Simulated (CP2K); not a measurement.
**BHO2 (oxoborinic acid) at B3LYP/6-31G(d) (spherical functions)**

What is the vertical ionisation energy of BHO2 (oxoborinic acid) at B3LYP/6-31G* (spherical functions)? 

The calculation is run with CP2K 2026.2.

2 further runs of the same task are left out: 2 set aside as unsound or not needed.

## 1. Starting point

BHO2: 4 atoms, total charge 0, spin state singlet. As SMILES, `O=BO`. The coordinates come from a PBE0-D4/def2-TZVP relaxation.

Bond lengths: O1–B2 1.210 Å, B2–O3 1.322 Å, O3–H4 0.960 Å. Angles: O1–B2–O3 177.5°, B2–O3–H4 117.0°.

## 2. The energy at B3LYP/6-31G(d) (spherical functions)

qs.inp

```
&FORCE_EVAL
  METHOD QUICKSTEP
  &DFT
    BASIS_SET_FILE_NAME ./6_31gs.basis
    POTENTIAL_FILE_NAME POTENTIAL
    CHARGE 0
    MULTIPLICITY 1
    # Quickstep
    &QS
      METHOD GAPW
      EPS_DEFAULT 1.0E-10
    &END
    &MGRID
      CUTOFF 280
      REL_CUTOFF 50
      NGRIDS 4
    &END
    &POISSON
      PERIODIC NONE
      POISSON_SOLVER MULTIPOLE
    &END
    # SCF settings
    &SCF
      SCF_GUESS ATOMIC
      EPS_SCF 1.0E-07
      MAX_SCF 100
      ADDED_MOS 3
      &DIAGONALIZATION
        ALGORITHM STANDARD
      &END
      &MIXING
        METHOD DIRECT_P_MIXING
        ALPHA 0.4
      &END
    &END
    &XC
      &XC_FUNCTIONAL
        &HYB_GGA_XC_B3LYP
        &END
      &END
      # exact exchange
      &HF
        FRACTION 0.2
        &SCREENING
          EPS_SCHWARZ 1.0E-10
          SCREEN_ON_INITIAL_P F
        &END
        &INTERACTION_POTENTIAL
          POTENTIAL_TYPE COULOMB
        &END
        &MEMORY
          MAX_MEMORY 1050
        &END
      &END
    &END
    # extra output
    &PRINT
      &MOMENTS
        PERIODIC F
        REFERENCE COM
        MAX_MOMENT 1
      &END
      &MO ON
        ENERGIES T
        OCCUPATION_NUMBERS T
        NDIGITS 6
        &EACH
          QS_SCF 0
        &END
        ADD_LAST NUMERIC
      &END
      &LOWDIN ON
      &END
      &HIRSHFELD OFF
      &END
    &END
  &END
  # atoms, cell and kinds
  &SUBSYS
    # vacuum box
    &CELL
      ABC [angstrom] 9.7 7.9 8.2
      PERIODIC NONE
    &END
    &COORD
      SCALED T
      O    0.35992784   0.55550633   0.57403659
      B    0.47654639   0.50594937   0.55209756
      O    0.60444330   0.45101266   0.53502439
      H    0.64007216   0.44449367   0.42596341
    &END
    &KIND O
      BASIS_SET 6-31Gs
      POTENTIAL ALL
      LEBEDEV_GRID 194
      RADIAL_GRID 100
    &END
    &KIND B
      BASIS_SET 6-31Gs
      POTENTIAL ALL
      LEBEDEV_GRID 194
      RADIAL_GRID 100
    &END
    &KIND H
      BASIS_SET 6-31Gs
      POTENTIAL ALL
      LEBEDEV_GRID 194
      RADIAL_GRID 100
    &END
  &END
&END

&GLOBAL
  PROJECT_NAME qs
  RUN_TYPE ENERGY
  PRINT_LEVEL MEDIUM
&END
```

On the command line:

```sh
$ OMP_NUM_THREADS=1 cp2k.psmp -i qs.inp -o qs.out
```

Standard output:

```text
CP2K| version string:                                       CP2K version 2026.2
[...]
 GLOBAL| Method name                                                        CP2K
[...]
 GLOBAL| Run type                                                         ENERGY
[...]
 DFT| Spin restricted Kohn-Sham (RKS) calculation                            RKS
 DFT| Multiplicity                                                             1
[...]
 DFT| Charge                                                                   0
[...]
 FUNCTIONAL| HYB_GGA_XC_B3LYP:
[...]
 QS| Method:                                                                GAPW
[...]
 QS| Density cutoff [a.u.]:                                                140.0
[...]
 QS| Relative density cutoff [a.u.]:                                        25.0
[...]
                             - Atoms:                                          4
[...]
                             - Spherical basis functions:                     44
[...]
 Number of electrons:                                                         22
[...]
     1 P_Mix/Diag. 0.40E+00    1.6     0.87291211      -176.3279917339 -1.76E+02
[...]
    15 DIIS/Diag.  0.50E-07    0.8     0.00000002      -175.9757427723  8.53E-14
  *** SCF run converged in    15 steps ***
[...]
  Overlap energy of the core charge distribution:               0.00009115695146
  Self energy of the core charge distribution:               -163.48305222341338
  Core Hamiltonian energy:                                    -18.69362500106935
  Hartree energy:                                              49.60722192467997
  Exchange-correlation energy:                                 -7.09308766511370
  Hartree-Fock Exchange energy:                                -4.15429294184826
[...]
                     Mulliken Population Analysis
 #  Atom  Element  Kind  Atomic population                           Net charge
       1     O        1          8.349116                             -0.349116
       2     B        2          4.560807                              0.439193
       3     O        1          8.541051                             -0.541051
       4     H        3          0.549026                              0.450974
 # Total charge                             22.000000                  0.000000
[...]
  Dipole moment [Debye]
    X=  0.2947027E+01 Y= -0.8941420E+00 Z= -0.2092835E+01  Total=      3.7234947
 ENERGY| Total FORCE_EVAL ( QS ) energy [hartree]           -175.975742772277982
[...]
```

Run time: 14 s. Hardware: 1 thread of Arm Neoverse V1, shared host; peak memory 0.42 GiB.

## 3. The doublet cation

qs.inp

```
&global
    project qs
    run_type ENERGY
    print_level MEDIUM
&end global

&force_eval
    method QUICKSTEP
    &dft
        basis_set_file_name ./6_31gs.basis
        potential_file_name POTENTIAL
        charge 1
        multiplicity 2
        uks T
        &qs
            method GAPW
            eps_default 1.0E-10
        &end qs
        # plane-wave cutoff in Ry
        &mgrid
            cutoff 280
            rel_cutoff 50
            ngrids 4
        &end mgrid
        &poisson
            periodic NONE
            poisson_solver MULTIPOLE
        &end poisson
        &scf
            scf_guess ATOMIC
            eps_scf 1.0E-06
            max_scf 40
            &ot
                minimizer DIIS
                preconditioner FULL_ALL
            &end ot
            &outer_scf
                eps_scf 1.0E-06
                max_scf 10
            &end outer_scf
        &end scf
        &xc
            &xc_functional
                &hyb_gga_xc_b3lyp
                &end hyb_gga_xc_b3lyp
            &end xc_functional
            # exact exchange
            &hf
                fraction 0.2
                &screening
                    eps_schwarz 1.0E-10
                &end screening
                &memory
                    max_memory 1050
                &end memory
            &end hf
        &end xc
        &print
            &moments
                periodic F
                reference COM
                max_moment 1
            &end moments
            &mo_cubes
                nlumo 5
                nhomo -1
                write_cube F
            &end mo_cubes
            &lowdin ON
            &end lowdin
            &hirshfeld OFF
            &end hirshfeld
        &end print
    &end dft
    # structure
    &subsys
        &cell
            abc 9.7 7.9 8.2
            periodic NONE
        &end cell
        &coord
            O     -1.555100     0.523500     0.428500
            B     -0.423900     0.132000     0.248600
            O      0.816700    -0.302000     0.108600
            H      1.162300    -0.353500    -0.785700
        &end coord
        &topology
            &center_coordinates
            &end center_coordinates
        &end topology
        &kind O
            basis_set 6-31Gs
            potential ALL
            lebedev_grid 194
            radial_grid 100
        &end kind
        &kind B
            basis_set 6-31Gs
            potential ALL
            lebedev_grid 194
            radial_grid 100
        &end kind
        &kind H
            basis_set 6-31Gs
            potential ALL
            lebedev_grid 194
            radial_grid 100
        &end kind
    &end subsys
&end force_eval
```

On the command line:

```sh
$ OMP_NUM_THREADS=1 cp2k.psmp -i qs.inp > qs.out 2>&1
```

Standard output:

```text
CP2K| version string:                                       CP2K version 2026.2
[...]
 GLOBAL| Method name                                                        CP2K
[...]
 GLOBAL| Run type                                                         ENERGY
[...]
 DFT| Spin unrestricted (spin-polarized) Kohn-Sham calculation               UKS
 DFT| Multiplicity                                                             2
[...]
 DFT| Charge                                                                   1
[...]
 FUNCTIONAL| HYB_GGA_XC_B3LYP:
[...]
 QS| Method:                                                                GAPW
[...]
 QS| Density cutoff [a.u.]:                                                140.0
[...]
 QS| Relative density cutoff [a.u.]:                                        25.0
[...]
                             - Atoms:                                          4
[...]
                             - Spherical basis functions:                     44
[...]
 Number of electrons:                                                         11
[...]
     1 OT DIIS     0.15E+00    2.3     0.61069285      -149.5065675244 -1.50E+02
[...]
    20 OT DIIS     0.15E+00    1.4     0.00000035      -175.5340258279 -9.20E-09
  *** SCF run converged in    20 steps ***
[...]
  Overlap energy of the core charge distribution:               0.00009115686520
  Self energy of the core charge distribution:               -163.48305222341338
  Core Hamiltonian energy:                                    -19.13508395778092
  Hartree energy:                                              50.12879259781358
  Exchange-correlation energy:                                 -6.78069563183498
  Hartree-Fock Exchange energy:                                -4.08274937728537
[...]
                     Mulliken Population Analysis
 #  Atom  Element  Kind  Atomic population (alpha,beta) Net charge  Spin moment
       1     O        1         4.375273     3.571109     0.053618     0.804165
       2     B        2         2.088084     2.179163     0.732754    -0.091079
       3     O        1         4.309370     4.014724    -0.324095     0.294646
       4     H        3         0.227273     0.235004     0.537723    -0.007732
 # Total charge and spin       11.000000    10.000000     1.000000     1.000000
[...]
  Dipole moment [Debye]
    X=  0.1835493E+01 Y= -0.4906471E+00 Z= -0.2094249E+01  Total=      2.8276575
[...]
 HOMO - LUMO gap [eV] :    3.434035
 ENERGY| Total FORCE_EVAL ( QS ) energy [hartree]           -175.534025827911393
[...]
```

Wall time 2.4 min (1 thread of Arm Neoverse V1, shared host); peak memory 0.5 GiB.

## 4. Results

Level: B3LYP/6-31G* (spherical functions).

```
                                          quantity          value
                        singlet BHO2: total energy  -175.97574 Eh
                       singlet BHO2: dipole moment         3.72 D
                         singlet BHO2: HOMO energy       -8.64 eV
                         singlet BHO2: LUMO energy        0.38 eV
                       singlet BHO2: HOMO–LUMO gap        9.03 eV
                      doublet cation: total energy  -175.53403 Eh
doublet cation: HOMO energy (highest over α and β)      -18.83 eV
 doublet cation: LUMO energy (lowest over α and β)      -15.40 eV
                              doublet cation: ⟨S²⟩          0.762
vertical ionisation energy (to the doublet cation)      12.020 eV
```

In words: The vertical ionisation energy comes to 12.02 eV (277 kcal/mol). −ε(HOMO) before ionisation, 8.64 eV, is 3.38 eV below this ionisation energy.
